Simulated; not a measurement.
An input meant for SiClH3 (SiH3Cl) (charge 0, singlet).

```yaml
crystal:
  periodic: [false, false, false]
  atoms:
    - {symbol: Si, position_ang: [-0.000836, 0.001355, -0.127976]}
    - {symbol: Cl, position_ang: [0.012849, -0.020286, 1.927808]}
    - {symbol: H, position_ang: [1.398116, 0.011221, -0.609226]}
    - {symbol: H, position_ang: [-0.709233, 1.218089, -0.582484]}
    - {symbol: H, position_ang: [-0.700887, -1.210389, -0.608131]}
basis:
  gaussian: {orbitals: aug-cc-pVDZ, final_grid: {core_spheres: 1, valence_spheres: 1, degree: 1}}
hamiltonian: {xc: {name: PBE}}
scf: {lower_state_search: full}
```

```sh
$ dft run in.yaml --threads 2 --pin off --events-out ev --progress --plain --max-ram 4352MiB
```

It prints (some lines left out):

```
Functional definition: PBE
856 factors; their error is unknown
mean field evaluation 1: about -20439.7991 eV, gradient 1.6e1 eV
mean field evaluation 2: about -20440.2877 eV, gradient 1.2e1 eV
mean field evaluation 4: about -20440.7655 eV, gradient 7.4e-1 eV
mean field evaluation 8: about -20457.3073 eV, gradient 3.4e1 eV
mean field evaluation 16: about -20471.1511 eV, gradient 1.4e1 eV
mean field evaluation 32: about -20556.9099 eV, gradient 4.6e-1 eV
a density is far from that of the atoms, so the factors are made again for it
1077 factors; integrals over basis functions are off by at most 3.4e-5 eV
mean field -20556.90529992 eV, -755.4523358013 hartree, gradient 3.2e-5 eV, S^2 0.000000; 0 other end points of the search recorded, 0 dependent functions left out
reference -20556.90530003 eV, -755.4523358051 hartree; 17, 17 occupied and 64, 64 virtual orbitals, 1077 factors
Total energy: -20556.90530003 eV, -755.4523358051 hartree
```

Question: Something in this input is off. What?

Answer: The integration grid is far too coarse. Self-consistency was reached. The result belongs to that input, not to the species as meant.

Run time: the calculation behind this (5 atoms in its input) took 1.6 s (wall time) on 2 threads of Arm Neoverse V2. The host was shared with other jobs. The program was a development build.
